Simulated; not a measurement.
Program: an electronic-structure code.

Input:

```yaml
crystal:
  periodic: [false, false, false]
  atoms:
    - { symbol: C, position_ang: [-0.312653, 0.739137, -0.337354] }
    - { symbol: C, position_ang: [0.0663, -0.742853, -0.317144] }
    - { symbol: O, position_ang: [0.755021, -0.919487, 1.088871] }
    - { symbol: H, position_ang: [-0.966999, 0.932625, -1.208644] }
    - { symbol: H, position_ang: [0.579111, 1.383821, -0.460723] }
    - { symbol: H, position_ang: [-0.846767, 1.155205, 0.563845] }
    - { symbol: H, position_ang: [-0.90278, -1.291813, -0.157512] }
    - { symbol: H, position_ang: [1.628776, -1.256635, 0.828662] }
total_charge: -1
magnetization:
  spin_polarized: true
basis:
  gaussian: { orbitals: "6-31G" }
hamiltonian:
  xc: r2scanh
  dispersion: d4
neb:
  order_check: false
  images: 7
  f_tol: 0.05
  max_iterations: 8
  optimiser: fire
  climbing: immediate
  final_atoms:
    - { symbol: C, position_ang: [-0.34647694, 1.01386813, 0.02579174] }
    - { symbol: C, position_ang: [-0.31815486, -0.34843683, -0.36749702] }
    - { symbol: O, position_ang: [0.90079666, -1.4133621, 0.30426187] }
    - { symbol: H, position_ang: [-0.07161107, -0.53368154, -1.42038955] }
    - { symbol: H, position_ang: [0.41779575, 1.69384049, -0.36250732] }
    - { symbol: H, position_ang: [-0.72910568, 1.27263458, 1.01738972] }
    - { symbol: H, position_ang: [-1.18268588, -0.95212578, -0.06412552] }
    - { symbol: H, position_ang: [1.32945102, -0.73273696, 0.86707706] }
  initial_path: idpp
  relax_end_points: true
```

Run as:

```bash
$ dft run input.yaml --threads 1 --pin off --max-ram 2048MiB --backend cpu --events-out ev --progress --plain --runs-dir out
```

What happens when this is run?

The program refused the input.

```
Error: invalid value for `basis.gaussian`: such a run doesn't read neb.relax_end_points; remove what it names
```

Time and hardware: the r2SCANh-D4/6-31G path search behind this (8 atoms in its input) lasted 0.02 s of wall time on one thread of Arm Neoverse V1. The host was shared, and the program was a development build.
